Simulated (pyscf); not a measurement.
PySCF, gas phase, ωB97X-D3(BJ)/def2-SVP geometries.

Problem. Estimate by transition-state theory the rate constant of H₂P–GeH₃ (SMILES [PH2][GeH3]) + H• (SMILES [H]) -> •HP–GeH₃ (SMILES [PH][GeH3]) + H₂ (SMILES [H][H]) (doublet surface; H–P broken, H–H formed) at 600 K, with ωB97M-D3(BJ)/def2-TZVP energies (ideal gas, 1 atm, RRHO with modes under 100 cm⁻¹ raised to 100, one conformer, R ln 2 for chiral ones without a mode under 150 cm⁻¹; no tunnelling).

Solution. The electronic barrier is 2.8 kcal/mol and the thermal terms add +11.5, so ΔG‡ = 14.3 kcal/mol. With k_BT/h = 1.25e+13 s⁻¹ and RT = 1.192 kcal/mol, and a volume of 8.18e-20 cm³ per molecule at 1 atm, k = 6.5e-12 cm³ molecule⁻¹ s⁻¹ for the loss of one given H of the PH₂ group. The two are equivalent by mirror symmetry, so the total rate constant is twice this. Wigner's tunnelling factor for 738i cm⁻¹ would be 1.13. A shift of 1 kcal/mol in the barrier changes k by a factor 2.3. One saddle was located; it need not be the lowest between these sides. The angle at the transferred H is 168°. Elements up to Kr have no core potential and no relativistic terms here.
